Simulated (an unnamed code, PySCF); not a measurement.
Species: acetone, C$_{3}$H$_{6}$O, charge 0, multiplicity 1. SMILES: C(C)(C)=O
Structure (B3LYP-D3(BJ)/def2-TZVP (unnamed code) minimum search):
```xyz
10

O      0.0064     0.0008     1.3943
C      0.0009     0.0001     0.1856
C     -0.0052     1.2854    -0.6124
C     -0.0004    -1.2861    -0.6109
H      0.0027     2.1413     0.0581
H     -0.0022    -2.1412     0.0607
H     -0.8899     1.3263    -1.2530
H      0.8653     1.3241    -1.2721
H      0.8783    -1.3278    -1.2596
H     -0.8769    -1.3256    -1.2626
```
Charge 0, spin multiplicity 1.

Property: atomisation energy (electronic, to ground-state atoms), in kcal/mol. Correlated levels leave the core frozen unless marked. UHF or UKS for open shells. Spin-orbit coupling is left out. No relativistic terms. The coupled-cluster limit lacks core correlation, which all-electron functionals hold. CBS(X,Y): correlation extrapolated as X^-3; Hartree-Fock from the larger set. The bracket is a focal-point correction in the basis named.

```
level                                                     program  atomisation energy (kcal/mol)
-------------------------------------------------  --------------  -----------------------------
PBE/def2-TZVPD                                            unnamed                            [?]
BLYP-D4/def2-TZVPD                                unnamed + dftd4                          978.9
PBE0/def2-TZVP                                            unnamed                            [?]
TPSSh/def2-TZVPD                                            PySCF                          976.2
r2SCANh/def2-TZVPD                                        unnamed                            [?]
wB97M-V/def2-TZVPD                                        unnamed                            [?]
wB97X/def2-TZVPD                                          unnamed                          977.3
CCSD/6-31G*                                               unnamed                          890.2
CCSD/aug-cc-pVDZ                                          unnamed                          905.7
CCSD/cc-pVDZ                                              unnamed                          899.7
RI-MP2/CBS(cc-pVTZ,cc-pVQZ)+[CCSD(T)-MP2]/cc-pVTZ         unnamed                          978.0
```

Q: Complete the blanks.

A: 
- PBE/def2-TZVPD, atomisation energy (kcal/mol): 999.1
- PBE0/def2-TZVP, atomisation energy (kcal/mol): 980.1
- r2SCANh/def2-TZVPD, atomisation energy (kcal/mol): 973.5
- wB97M-V/def2-TZVPD, atomisation energy (kcal/mol): 979.6
